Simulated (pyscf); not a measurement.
Structures and frequencies: ωB97X-D3(BJ)/def2-SVP in PySCF.

Problem. How much does it cost (ΔH, 298 K, ωB97M-D3(BJ)/def2-TZVP) to split H₃C–CH₂–CH(CH₃)–CH=O (SMILES CCC(C)C=O) at its C–C bond into •H₂C–CH₃ + H₃C–CH•–CH=O?

Solution. C–C to •H₂C–CH₃ + H₃C–CH•–CH=O: 3.31 eV. The 7 functionals that were run give +2.85 (r²SCAN) to +3.33 eV (ωB97X-D3(BJ)). The radicals are drawn with the spin at the cut bond; how far it spreads was not checked. H₃C–CH₂–CH(CH₃)–CH=O lies 0.30 eV over its isomer H₃C–CH₂–CH₂–C(CH₃)=O, and others may lie lower still (electronic energy, ωB97M-D3(BJ)). Other isomers of •H₂C–CH₃, H₃C–CH•–CH=O were not searched in full and may lie lower.
